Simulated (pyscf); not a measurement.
Structures and frequencies: ωB97X-D3(BJ)/def2-SVP in PySCF. MP2 and CC: frozen core, UHF for open shells. ΔMP2 is the change of the MP2 total energy from the triple- to the quadruple-zeta basis.

**Question.** For the elementary gas-phase step `[CH2]=[C]([CH3])[Br]` → `[CH2]=[C]=[CH2]` + `[BrH]` (singlet surface; C–H, Br–C broken, Br–H formed), what barrier and reaction energy does CCSD(T)/def2-TZVPP + ΔMP2(QZVPP) give, measured from the reactant's lowest minimum found?

**Answer.** ΔE‡ = 3.00 eV, ΔE = +1.44 eV. Zero-point energy shifts the barrier by -0.23 eV. It is an elimination, with an imaginary mode of 1375i cm⁻¹. On the reactant side the descent ends with the methyl group turned away from its preferred orientation, which is not a separate conformer; the barrier is counted from the relaxed minimum. This is the saddle that the search found; another between the same sides may lie lower. The CCSD(T) − MP2 part came from the unnamed code, without density fitting, on the same reference. The frozen core leaves the outer d or s,p core shells of the metals and heavy elements correlated in the MP2 and CC values, and def2-TZVPP describes them poorly, which can shift differences by a few kcal/mol. Elements up to Kr have no core potential and no relativistic terms here.
